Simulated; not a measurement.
Computed with an electronic-structure code on PBE0-D4/def2-TZVP structures; ΔE is electronic, products minus reactants. CCSD(T)/CBS is the MP2 limit (def2-TZVPP, def2-QZVPP) plus CCSD(T) − MP2 in def2-TZVPP, frozen cores. This one scheme is used for every species. DFT in def2-TZVPP. B3LYP here is the variant with VWN-RPA as its local correlation; programs differ in this. One conformer a species, not always the lowest.

`C=C(N)O` + CH₃SH → `C=C(O)SC` + NH₃  (substitution at a C–N bond)

```csv
level,ΔE (kJ/mol)
B3LYP-D4,3.6
CCSD(T)/def2-TZVPP,0.1
HF/def2-QZVPP,25.9
SCS-MP2/def2-QZVPP,-2.7
```

Q: What does CCSD(T)/CBS give? (Best estimate.)

A: the program gave: -3.4 kJ/mol. The listed levels differ from it by 7.0, 3.5, 29.3, 0.7 kJ/mol.

Largest T1 diagnostic among the species: 0.012.

The D4 term adds −7.0 kJ/mol with B3LYP and −3.9 kJ/mol with PBE0; it sums over pairs of atoms, weighted by their polarisabilities, and B3LYP, whose exchange is more repulsive, gets the larger term. In def2-TZVPP, CCSD(T) changes the Hartree–Fock value by −26.1 kJ/mol (the triples alone add −5.4 kJ/mol) and MP2 changes it by −30.2 kJ/mol.

CCSD(T)/CBS has its own doubt, a few kJ/mol and more with outer-core shells, so smaller differences from it don't rank the levels.

Wall-clock times of runs on species here (4 to 11 atoms): PBE0-D4/def2-TZVPP single point (4 runs), 0.35 to 4.2 s each; CCSD(T)/def2-TZVPP single point (4 runs), 1.4 s to 1.9 min each. They ran on 2 to 4 threads of various AMD EPYC, Arm Neoverse and Intel Xeon processors. The hosts were shared, so the times are rough. The program was a development build.
